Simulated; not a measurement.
According to DFT-PBEsol with PAW potentials, SiO₂ in the orthorhombic phase (Pbcn; Si on 4c, O on 8d) relaxes to a = 4.081 Å, b = 5.041 Å, c = 4.496 Å. Si has 6 nearest neighbours from 1.77 Å (octahedral); O has 3 nearest neighbours from 1.77 Å (trigonal planar). Its formation energy from the elements is -259 kJ/mol of atoms, with no fitted shifts.

It is gapped at this level: 5.64 eV (direct). The valence maximum lies at Γ and the conduction minimum at Γ. The screened hybrid HSE06 puts the gap at 7.72 eV. The electron mass is 0.39, 0.42, 0.42 mₑ (principal values).

An equation-of-state fit gives a bulk modulus of 308 GPa. The elastic constants imply a Debye temperature near 1190 K. Born charges are Si +3.95, O -1.98 e.

Measured, for comparison: V (Å³/atom) 7.57 [room temperature; 300 K; as given in Stixrude, Lithgow-Bertelloni (2024), HeFESTo parameters 010123, as shipped in burnman 2.1.0] against 7.71. The calculation is for a static lattice.

The workflow started from a Materials Project entry (that database holds measured and hypothetical structures alike); the Crystallography Open Database copy checked does not list it. It is not the phase usual at ambient conditions (space group No. 92, 152, 154). The PBEsol relaxation kept the symmetry of its start; whether a distortion lowers the energy is not shown. The references are the lowest solids computed at this level, not always the standard phases (solids in place of the gases).

Potentials: the earlier of the program's two PAW sets. The files were generated under PBE; for other functionals the program regenerates the frozen cores, and for LDA and PBEsol the local potential too.
